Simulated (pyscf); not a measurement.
PySCF, gas phase, ωB97X-D3(BJ)/def2-SVP geometries.

Question: For the elementary gas-phase step H₂C=CH–CH₃ (SMILES C=CC) -> H₂ (SMILES [H][H]) + H₂C=C=CH₂ (SMILES C=C=C) (singlet surface; C–H, C–H broken, H–H formed), what barrier and reaction energy does ωB97M-D3(BJ)/def2-TZVP give, measured from the reactant's lowest minimum found?

Answer: ΔE‡ = 4.90 eV, ΔE = +2.07 eV. Zero-point energy shifts the barrier by -0.29 eV. It is an elimination, with an imaginary mode of 1360i cm⁻¹. At the saddle there is also a short C–H contact that neither side keeps. Propene also has a lower saddle, for a 1,3-hydrogen shift that only gives propene back (barrier +3.62 eV at ωB97M-D3(BJ)/def2-TZVP, against +4.90 eV here). This is the saddle that the search found; another between the same sides may lie lower. The saddle's closed-shell reference is unstable to symmetry breaking, so treat the barrier with care.
